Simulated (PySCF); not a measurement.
Predicted microwave data (PySCF 2.14.0, PBE0-D3(BJ)/def2-SVP geometry optimisation, gas phase) for one isomer of C3H4F2:

```
Rotational constants : A = 9560, B = 3828, C = 2782 MHz
Dipole components    : |μa| = 0.03 D, |μb| = 0.45 D, |μc| = 0.00 D
Inertial defect      : -3.21 u·Å²
κ                    : -0.69
```

**Question.** Which structure is it? (One computed conformer of each.)
A. `[F:1]/[CH:2]=[CH:3]\[CH2:4][F:5]` with C2–C3–C4–F5 129°
B. `[CH2:1]=[CH:2][CH:3]([F:4])[F:5]` with C1–C2–C3–F4 7°
C. `C/C(F)=C\F`
D. `FC1(F)CC1`
E. `[CH2:1]=[C:2]([F:3])[CH2:4][F:5]` with C1–C2–C4–F5 0°

**Answer.** E. It is C=C(F)CF, an asymmetric top, point group Cs. The candidates at the same level (rigid rotor, commonest isotopes):

```json
{"SMILES": "F/C=C\\CF", "A (MHz)": "14239", "B (MHz)": "2622", "C (MHz)": "2379", "μa (D)": "1.09", "μb (D)": "1.10", "μc (D)": "0.92", "Δ (u·Å²)": "-15.80", "point group": "C1", "rotor": "near-prolate asymmetric top"}
{"SMILES": "C=CC(F)F", "A (MHz)": "8981", "B (MHz)": "4216", "C (MHz)": "3125", "μa (D)": "1.49", "μb (D)": "0.63", "μc (D)": "1.17", "Δ (u·Å²)": "-14.45", "point group": "C1", "rotor": "asymmetric top"}
{"SMILES": "C/C(F)=C\\F", "A (MHz)": "9051", "B (MHz)": "3812", "C (MHz)": "2728", "μa (D)": "0.24", "μb (D)": "0.59", "μc (D)": "0.00", "Δ (u·Å²)": "-3.18", "point group": "Cs", "rotor": "asymmetric top"}
{"SMILES": "FC1(F)CC1", "A (MHz)": "7255", "B (MHz)": "5604", "C (MHz)": "4264", "μa (D)": "1.99", "μb (D)": "0.00", "μc (D)": "0.00", "Δ (u·Å²)": "-41.31", "point group": "C2v", "rotor": "asymmetric top"}
{"SMILES": "C=C(F)CF", "A (MHz)": "9560", "B (MHz)": "3828", "C (MHz)": "2782", "μa (D)": "0.03", "μb (D)": "0.45", "μc (D)": "0.00", "Δ (u·Å²)": "-3.21", "point group": "Cs", "rotor": "asymmetric top"}
```

`F/C=C\CF` has A 49 % too high; `FC1(F)CC1` has C 53 % too high; `C=CC(F)F` has C 12 % too high; `C/C(F)=C\F` has A 5 % too low. In the right answer the mirror of this Cs structure is the ab plane, so μc vanishes by symmetry. No structure here is proved a minimum.

Run times: 5 timed runs behind this (PBE0-D3(BJ)/def2-SVP geometry optimisation; inputs of 9 atoms) took 12 to 25 s of wall time each (median 18 s), on one thread of Arm Neoverse V1 (where recorded). Some hosts were shared with other jobs.
